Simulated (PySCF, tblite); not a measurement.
# C₂H₄NP: changes of charge

Aim: compute the changes of charge of C₂H₄NP (`CNC#P`).

Programs: tblite 0.8.0 and PySCF 2.14.0, with routines of our own; each step states its level. All values are computed. Atoms count from 0.

### 1 The system as given

8 atoms, charge 0, multiplicity 1; geometry from: start built from the parent or by distance geometry.

### 2 Optimising the geometry with GFN2-xTB

Job settings and geometry (Å):

```
{"job": {"kind": "relax", "xc": "GFN2-xTB", "basis": "xTB"}, "charge": 0, "multiplicity": 1}
C     -0.879500     0.288700     0.190100
N      0.180900    -0.646500     0.428700
C      1.413700    -0.161900    -0.095100
P      2.705200     0.413300    -0.734600
H     -0.977300     1.014600     1.021400
H     -1.857800    -0.181500    -0.050400
H     -0.534600     0.871700    -0.714800
H     -0.032600    -1.579500     0.061000
```

Launch:

```bash
$ OMP_NUM_THREADS=1 python redox_run.py task.json out
```

This one command runs all jobs of the session in turn.

Output:

```text
step      E/eV     max force
  0    -317.73697    3.221
  1    -317.87783    2.657
  2    -317.95485    0.778
  3    -317.98305    0.674
  4    -318.02153    0.528
  5    -318.03550    0.436
  6    -318.05857    0.301
  7    -318.06585    0.265
  8    -318.07568    0.301
  9    -318.08503    0.324
 10    -318.09583    0.281
 11    -318.10505    0.208
 12    -318.11223    0.180
 13    -318.11889    0.211
 14    -318.12710    0.225
 15    -318.13510    0.260
 16    -318.13617    0.496
 17    -318.14230    0.446
 18    -318.14587    0.226
 19    -318.15216    0.240
 20    -318.15594    0.265
 21    -318.15811    0.282
 22    -318.15949    0.088
 23    -318.16023    0.072
 24    -318.16089    0.055
 25    -318.16111    0.050
 26    -318.16138    0.044
 27    -318.16159    0.046
 28    -318.16180    0.040
 29    -318.16194    0.038
 30    -318.16210    0.044
 31    -318.16239    0.056
 32    -318.16292    0.074
 33    -318.16367    0.085
 34    -318.16436    0.087
 35    -318.16482    0.069
 36    -318.16515    0.057
 37    -318.16559    0.059
 38    -318.16607    0.054
 39    -318.16636    0.042
 40    -318.16648    0.033
 41    -318.16658    0.029
 42    -318.16674    0.031
 43    -318.16698    0.040
 44    -318.16727    0.051
 45    -318.16756    0.064
 46    -318.16793    0.077
 47    -318.16860    0.090
 48    -318.16964    0.110
 49    -318.17052    0.074
 50    -318.17095    0.071
 51    -318.17104    0.043
 52    -318.17119    0.017
 53    -318.17122    0.015
 54    -318.17126    0.012
 55    -318.17127    0.006
```

Relaxation path: (not every step is listed)

| step | energy from step 0 (eV) | largest force (eV/Å) |
| --- | --- | --- |
| 0 | 0.0000 | 3.2207 |
| 1 | -0.1409 | 2.6573 |
| 2 | -0.2179 | 0.7780 |
| 3 | -0.2461 | 0.6745 |
| 4 | -0.2846 | 0.5276 |
| 5 | -0.2985 | 0.4357 |
| 6 | -0.3216 | 0.3012 |
| 7 | -0.3289 | 0.2647 |
| 8 | -0.3387 | 0.3009 |
| 12 | -0.3753 | 0.1802 |
| 16 | -0.3992 | 0.4964 |
| 20 | -0.4190 | 0.2653 |
| 24 | -0.4239 | 0.0550 |
| 28 | -0.4248 | 0.0397 |
| 32 | -0.4260 | 0.0744 |
| 36 | -0.4282 | 0.0571 |
| 40 | -0.4295 | 0.0330 |
| 44 | -0.4303 | 0.0507 |
| 48 | -0.4327 | 0.1103 |
| 50 | -0.4340 | 0.0714 |
| 51 | -0.4341 | 0.0426 |
| 52 | -0.4342 | 0.0168 |
| 53 | -0.4343 | 0.0152 |
| 54 | -0.4343 | 0.0124 |
| 55 | -0.4343 | 0.0057 |

Close pairs (by a distance rule), those that changed most:

| bond | before (Å) | after (Å) | change (Å) |
| --- | --- | --- | --- |
| N1–C2 | 1.424 | 1.316 | -0.108 |
| C0–H6 | 1.130 | 1.089 | -0.042 |
| C0–H5 | 1.112 | 1.091 | -0.021 |
| N1–H7 | 1.025 | 1.012 | -0.013 |
| C0–N1 | 1.434 | 1.446 | +0.012 |
| C0–H4 | 1.108 | 1.096 | -0.012 |
| C2–P3 | 1.552 | 1.560 | +0.009 |

The next job starts from the end point, and lists it.

### 3 Vibrational analysis with GFN2-xTB

Job settings and geometry (Å):

```
{"job": {"kind": "ir", "xc": "GFN2-xTB", "basis": "xTB"}, "charge": 0, "multiplicity": 1}
C     -0.913023     0.321039     0.096968
N      0.192221    -0.609163     0.033671
C      1.413918    -0.207186    -0.246452
P      2.834599     0.278018    -0.671985
H     -1.040328     0.745509     1.099686
H     -1.833389    -0.191431    -0.187000
H     -0.727482     1.133899    -0.603146
H      0.091598    -1.451859     0.584608
```

Output:

```text
mode    cm-1     km/mol
  1     105.5      4.70
  2     147.6      0.29
  3     311.0      0.73
  4     371.0    109.08
  5     504.3     35.25
  6     827.2     27.20
  7    1083.5     21.96
  8    1111.9      1.54
  9    1122.7     22.30
 10    1334.9     13.17
 11    1409.9      8.48
 12    1471.5      9.56
 13    1483.3      2.38
 14    1815.0    423.48
 15    2921.0     61.79
 16    2995.4     43.03
 17    3035.5     12.54
 18    3370.2      1.38
ZPE 152.053  H(298)-E 168.561  G(298)-E 77.807 kJ/mol  S 304.39 J/(mol K)
```

The strongest bands and the atoms that carry them (share of the mass-weighted mode):

| cm⁻¹ | km/mol | atoms |
| --- | --- | --- |
| 371 | 109.1 | H7 53 %, N1 19 %, C2 16 % |
| 504 | 35.2 | C2 36 %, H7 24 %, C0 13 %, N1 11 % |
| 827 | 27.2 | N1 37 %, P3 30 %, C0 13 %, H5 10 % |
| 1084 | 22.0 | H4 35 %, H6 25 %, C0 15 % |
| 1123 | 22.3 | N1 39 %, C0 35 % |
| 1815 | 423.5 | C2 77 %, N1 13 % |
| 2921 | 61.8 | H4 91 % |
| 2995 | 43.0 | H5 92 % |

### 4 Optimising the geometry at PBE0-D3(BJ)/def2-SVP

The job, as its differences from that of step 3:

```diff
@@ -1,2 +1,2 @@
-{"job": {"kind": "ir", "xc": "GFN2-xTB", "basis": "xTB"}, "charge": 0, "multiplicity": 1}
+{"job": {"xc": "PBE0", "basis": "def2-SVP", "d3": "d3bj", "grid": 1, "kind": "geom"}, "charge": 0, "multiplicity": 1}
 C     -0.913023     0.321039     0.096968
```

Output:

```text
step   0  E = -474.18188975  max force = 0.006005
step   1  E = -474.18242357  max force = 0.003334
step   2  E = -474.18253422  max force = 0.001315
step   3  E = -474.18256234  max force = 0.000350
step   4  E = -474.18257605  max force = 0.000362
optimisation converged
```

It took 25 s on 1 thread of Intel Xeon at 2.50GHz, shared host; peak memory 0.34 GiB.

Step by step:

| step | energy from step 0 (eV) | largest force component (eV/Å) |
| --- | --- | --- |
| 0 | 0.0000 | 0.3088 |
| 1 | -0.0145 | 0.1714 |
| 2 | -0.0175 | 0.0676 |
| 3 | -0.0183 | 0.0180 |
| 4 | -0.0187 | 0.0186 |

Close pairs (by a distance rule), those that changed most:

| bond | before (Å) | after (Å) | change (Å) |
| --- | --- | --- | --- |
| C0–H6 | 1.089 | 1.098 | +0.009 |
| C0–H5 | 1.091 | 1.099 | +0.008 |
| C0–H4 | 1.096 | 1.104 | +0.008 |
| N1–C2 | 1.316 | 1.320 | +0.003 |
| C2–P3 | 1.560 | 1.563 | +0.003 |
| N1–H7 | 1.012 | 1.015 | +0.003 |
| C0–N1 | 1.446 | 1.447 | +0.001 |

The next job starts from the end point, and lists it.

| at the end point | value |
| --- | --- |
| point group (found at 0.08 Å tolerance) | C1 |
| rotational constants (GHz, main isotopes) | 35.364, 2.749, 2.594 |
| dipole moment (D) | 3.58 |

### 5 Harmonic vibrations (C2H4NP): PBE0-D3(BJ)/def2-SVP

Job settings and geometry (Å):

```
{"job": {"xc": "PBE0", "basis": "def2-SVP", "d3": "d3bj", "grid": 2, "kind": "hessian"}, "charge": 0, "multiplicity": 1}
C     -0.923611     0.321021     0.068298
N      0.204261    -0.585012     0.047679
C      1.444258    -0.188620    -0.169280
P      2.899982     0.304822    -0.453923
H     -1.052497     0.813987     1.047756
H     -1.843544    -0.229044    -0.173977
H     -0.775494     1.098578    -0.692466
H      0.065932    -1.513668     0.431968
```

Output:

```text
coarse grid: 7344 points
cycle   1  E = -474.1143212615  dE =  4.032e-01  |g| = 2.181e-01  |ddm| = 2.976e+00
cycle   2  E = -474.1184582877  dE = -4.137e-03  |g| = 1.959e-01  |ddm| = 5.459e-01
cycle   3  E = -474.1250747203  dE = -6.616e-03  |g| = 1.385e-01  |ddm| = 3.525e-01
cycle   4  E = -474.1304219085  dE = -5.347e-03  |g| = 3.394e-02  |ddm| = 1.608e-01
cycle   5  E = -474.1307355962  dE = -3.137e-04  |g| = 1.099e-02  |ddm| = 3.606e-02
cycle   6  E = -474.1307617195  dE = -2.612e-05  |g| = 1.618e-03  |ddm| = 9.235e-03
cycle   7  E = -474.1307623133  dE = -5.938e-07  |g| = 6.253e-04  |ddm| = 1.892e-03
final grid: 66824 points
cycle   8  E = -474.1825608441  dE = -7.823e-07  |g| = 8.763e-03  |ddm| = 1.976e-02
cycle   9  E = -474.1824580595  dE =  1.028e-04  |g| = 2.026e-02  |ddm| = 2.749e-02
cycle  10  E = -474.1825803757  dE = -1.223e-04  |g| = 2.869e-03  |ddm| = 2.172e-02
cycle  11  E = -474.1825826445  dE = -2.269e-06  |g| = 2.857e-04  |ddm| = 2.517e-03
cycle  12  E = -474.1825826627  dE = -1.822e-08  |g| = 1.103e-04  |ddm| = 3.158e-04
cycle  13  E = -474.1825826654  dE = -2.655e-09  |g| = 1.996e-05  |ddm| = 9.890e-05
cycle  14  E = -474.1825826655  dE = -1.398e-10  |g| = 2.822e-06  |ddm| = 3.336e-05
cycle  15  E = -474.1825826655  dE = -1.819e-12  |g| = 6.094e-07  |ddm| = 3.849e-06
converged SCF energy = -474.1825826655

mode    cm-1
  1      69.7
  2     185.4
  3     310.9
  4     454.3
  5     553.6
  6     806.5
  7    1119.5
  8    1126.5
  9    1173.3
 10    1419.4
 11    1439.5
 12    1459.3
 13    1486.1
 14    1775.7
 15    3042.1
 16    3140.3
 17    3186.6
 18    3621.6
ZPE 157.729  H(298)-E 173.944  G(298)-E 83.831 kJ/mol  S 302.24 J/(mol K)
```

Run time: 2.1 min. Hardware: 1 thread of Intel Xeon at 2.50GHz, shared host; peak memory 1.3 GiB.

Zero-point energy 157.73 kJ/mol (xTB gave 152.05).

### 6 Single point (C₂H₄NP): PBE0-D3(BJ)/ma-def2-TZVP

Geometry: PBE0-D3(BJ)/def2-SVP.

The job, as its differences from that of step 5:

```diff
@@ -1,2 +1,2 @@
-{"job": {"xc": "PBE0", "basis": "def2-SVP", "d3": "d3bj", "grid": 2, "kind": "hessian"}, "charge": 0, "multiplicity": 1}
+{"job": {"kind": "sp", "xc": "PBE0", "basis": "ma-def2-TZVP", "d3": "d3bj", "grid": 2}, "charge": 0, "multiplicity": 1}
 C     -0.923611     0.321021     0.068298
```

Output:

```text
coarse grid: 7344 points
cycle   1  E = -474.4330217856  dE =  4.255e-01  |g| = 2.670e-01  |ddm| = 2.113e+00
cycle   2  E = -474.4412429564  dE = -8.221e-03  |g| = 2.035e-01  |ddm| = 5.584e-01
cycle   3  E = -474.4525539530  dE = -1.131e-02  |g| = 6.978e-02  |ddm| = 2.903e-01
cycle   4  E = -474.4531692197  dE = -6.153e-04  |g| = 3.758e-02  |ddm| = 6.038e-02
cycle   5  E = -474.4534546638  dE = -2.854e-04  |g| = 1.736e-02  |ddm| = 3.563e-02
cycle   6  E = -474.4535409613  dE = -8.630e-05  |g| = 3.759e-03  |ddm| = 1.354e-02
cycle   7  E = -474.4535439148  dE = -2.953e-06  |g| = 6.548e-04  |ddm| = 2.532e-03
final grid: 66824 points
cycle   8  E = -474.4454310503  dE = -1.663e-05  |g| = 9.733e-03  |ddm| = 4.644e-02
cycle   9  E = -474.4453127256  dE =  1.183e-04  |g| = 2.224e-02  |ddm| = 2.102e-02
cycle  10  E = -474.4454523087  dE = -1.396e-04  |g| = 3.219e-03  |ddm| = 1.680e-02
cycle  11  E = -474.4454550812  dE = -2.772e-06  |g| = 4.571e-04  |ddm| = 2.078e-03
cycle  12  E = -474.4454551267  dE = -4.551e-08  |g| = 1.755e-04  |ddm| = 4.008e-04
cycle  13  E = -474.4454551324  dE = -5.744e-09  |g| = 3.812e-05  |ddm| = 1.026e-04
converged SCF energy = -474.4454551324
```

Wall time 12 s (1 thread of Intel Xeon at 2.50GHz, shared host); peak memory 0.6 GiB.

### 7 Single point (C2H4NP+ (doublet)): PBE0-D3(BJ)/ma-def2-TZVP

Geometry: PBE0-D3(BJ)/def2-SVP, that of another charge or spin state.

The job, as its differences from that of step 6:

```diff
@@ -1,2 +1,2 @@
-{"job": {"kind": "sp", "xc": "PBE0", "basis": "ma-def2-TZVP", "d3": "d3bj", "grid": 2}, "charge": 0, "multiplicity": 1}
+{"job": {"kind": "sp", "xc": "PBE0", "basis": "ma-def2-TZVP", "d3": "d3bj", "grid": 2}, "charge": 1, "multiplicity": 2}
 C     -0.923611     0.321021     0.068298
```

Output:

```text
final grid: 66824 points
cycle   1  E = -474.1292967808  dE = -1.347e-02  |g| = 1.958e-01  |ddm| = 5.070e-01
cycle   2  E = -474.1046564374  dE =  2.464e-02  |g| = 2.857e-01  |ddm| = 3.611e-01
cycle   3  E = -474.1452109051  dE = -4.055e-02  |g| = 8.239e-02  |ddm| = 2.299e-01
cycle   4  E = -474.1494092441  dE = -4.198e-03  |g| = 6.993e-03  |ddm| = 7.240e-02
cycle   5  E = -474.1494743035  dE = -6.506e-05  |g| = 4.933e-03  |ddm| = 1.024e-02
cycle   6  E = -474.1495094167  dE = -3.511e-05  |g| = 2.814e-03  |ddm| = 7.592e-03
cycle   7  E = -474.1495242359  dE = -1.482e-05  |g| = 1.875e-03  |ddm| = 5.592e-03
cycle   8  E = -474.1495310099  dE = -6.774e-06  |g| = 9.972e-04  |ddm| = 3.716e-03
cycle   9  E = -474.1495343181  dE = -3.308e-06  |g| = 4.010e-04  |ddm| = 3.148e-03
cycle  10  E = -474.1495353814  dE = -1.063e-06  |g| = 1.969e-04  |ddm| = 2.290e-03
cycle  11  E = -474.1495355174  dE = -1.360e-07  |g| = 1.032e-04  |ddm| = 7.718e-04
cycle  12  E = -474.1495355458  dE = -2.839e-08  |g| = 4.207e-05  |ddm| = 3.703e-04
cycle  13  E = -474.1495355483  dE = -2.563e-09  |g| = 2.052e-05  |ddm| = 8.857e-05
converged SCF energy = -474.1495355483
```

It took 28 s on 1 thread of Intel Xeon at 2.50GHz, shared host; peak memory 0.58 GiB.

### 8 Optimising the geometry with GFN2-xTB

This step treats C2H4NP+ (doublet), labelled `CNC#[P+]` (the label fixes atoms and charge, not where charge and spin sit).

Job settings and geometry (Å):

```
{"job": {"kind": "relax", "xc": "GFN2-xTB", "basis": "xTB"}, "charge": 1, "multiplicity": 2}
C     -0.907400     0.314900     0.063000
N      0.193500    -0.576400     0.024700
C      1.461700    -0.196200    -0.166100
P      2.897500     0.319400    -0.474500
H     -1.055700     0.810100     1.059100
H     -1.854500    -0.230800    -0.182800
H     -0.775100     1.104400    -0.703500
H      0.077400    -1.504700     0.437000
```

Output:

```text
step      E/eV     max force
  0    -305.58945    4.455
  1    -305.61571    4.795
  2    -305.74176    0.671
  3    -305.75406    0.471
  4    -305.76674    0.261
  5    -305.77029    0.138
  6    -305.77165    0.116
  7    -305.77277    0.084
  8    -305.77349    0.072
  9    -305.77419    0.075
 10    -305.77495    0.079
 11    -305.77563    0.063
 12    -305.77604    0.048
 13    -305.77632    0.046
 14    -305.77666    0.069
 15    -305.77716    0.080
 16    -305.77766    0.069
 17    -305.77803    0.056
 18    -305.77836    0.063
 19    -305.77884    0.106
 20    -305.77969    0.141
 21    -305.78088    0.136
 22    -305.78212    0.105
 23    -305.78316    0.104
 24    -305.78417    0.145
 25    -305.78611    0.211
 26    -305.78969    0.316
 27    -305.79232    0.263
 28    -305.79377    0.193
 29    -305.79437    0.245
 30    -305.79606    0.084
 31    -305.79676    0.129
 32    -305.79736    0.123
 33    -305.79775    0.062
 34    -305.79792    0.035
 35    -305.79809    0.058
 36    -305.79828    0.080
 37    -305.79849    0.073
 38    -305.79864    0.051
 39    -305.79874    0.033
 40    -305.79881    0.037
 41    -305.79888    0.044
 42    -305.79898    0.040
 43    -305.79907    0.030
 44    -305.79914    0.024
 45    -305.79920    0.028
 46    -305.79926    0.031
 47    -305.79932    0.026
 48    -305.79934    0.011
 49    -305.79934    0.005
```

The steps of the relaxation: (not every step is listed)

| step | energy from step 0 (eV) | largest force (eV/Å) |
| --- | --- | --- |
| 0 | 0.0000 | 4.4549 |
| 1 | -0.0263 | 4.7947 |
| 2 | -0.1523 | 0.6709 |
| 3 | -0.1646 | 0.4714 |
| 4 | -0.1773 | 0.2613 |
| 5 | -0.1808 | 0.1382 |
| 6 | -0.1822 | 0.1159 |
| 7 | -0.1833 | 0.0841 |
| 8 | -0.1840 | 0.0724 |
| 11 | -0.1862 | 0.0634 |
| 14 | -0.1872 | 0.0692 |
| 17 | -0.1886 | 0.0557 |
| 20 | -0.1902 | 0.1412 |
| 23 | -0.1937 | 0.1044 |
| 26 | -0.2002 | 0.3162 |
| 29 | -0.2049 | 0.2446 |
| 32 | -0.2079 | 0.1230 |
| 35 | -0.2086 | 0.0583 |
| 38 | -0.2092 | 0.0506 |
| 41 | -0.2094 | 0.0438 |
| 44 | -0.2097 | 0.0240 |
| 45 | -0.2097 | 0.0280 |
| 46 | -0.2098 | 0.0311 |
| 47 | -0.2099 | 0.0257 |
| 48 | -0.2099 | 0.0108 |
| 49 | -0.2099 | 0.0047 |

Close pairs (by a distance rule), those that changed most:

| bond | before (Å) | after (Å) | change (Å) |
| --- | --- | --- | --- |
| N1–C2 | 1.338 | 1.278 | -0.060 |
| C2–P3 | 1.556 | 1.594 | +0.038 |
| C0–H4 | 1.122 | 1.094 | -0.029 |
| C0–H5 | 1.120 | 1.094 | -0.027 |
| C0–H6 | 1.108 | 1.088 | -0.020 |
| C0–N1 | 1.417 | 1.434 | +0.017 |
| N1–H7 | 1.022 | 1.022 | -0.001 |

The next job starts from the end point, and lists it.

### 9 Infrared spectrum with GFN2-xTB

Job settings and geometry (Å):

```
{"job": {"kind": "ir", "xc": "GFN2-xTB", "basis": "xTB"}, "charge": 1, "multiplicity": 2}
C     -0.914746     0.326965     0.051975
N      0.248945    -0.496325     0.207622
C      1.420571    -0.202210    -0.209883
P      2.867317     0.199381    -0.745713
H     -1.331392     0.567582     1.033989
H     -1.683558    -0.219788    -0.501104
H     -0.669263     1.246948    -0.475454
H      0.099528    -1.381663     0.695492
```

Output:

```text
mode    cm-1     km/mol
  1     135.5      2.21
  2     158.6      0.85
  3     295.1      1.85
  4     493.2      2.72
  5     615.6     92.72
  6     813.7     35.62
  7    1043.1      1.23
  8    1092.4     13.19
  9    1119.0      9.79
 10    1300.8      2.65
 11    1378.2     73.17
 12    1401.2     31.46
 13    1424.6     43.15
 14    1767.2     13.42
 15    2971.1      6.07
 16    2992.2     27.00
 17    3056.6      2.32
 18    3247.3     79.17
ZPE 151.360  H(298)-E 167.299  G(298)-E 76.025 kJ/mol  S 306.13 J/(mol K)
```

The strongest bands and the atoms that carry them (share of the mass-weighted mode):

| cm⁻¹ | km/mol | atoms |
| --- | --- | --- |
| 616 | 92.7 | H7 70 %, N1 22 % |
| 814 | 35.6 | N1 34 %, P3 33 %, C0 15 % |
| 1378 | 73.2 | H4 38 %, H5 38 %, H6 13 %, C0 10 % |
| 1401 | 31.5 | H6 53 %, H5 21 %, H4 21 % |
| 1425 | 43.1 | H6 32 %, H4 29 %, H5 28 % |
| 1767 | 13.4 | C2 72 %, N1 22 % |
| 2992 | 27.0 | H4 49 %, H5 47 % |
| 3247 | 79.2 | H7 94 % |

(Continued in part 2 of 3.)
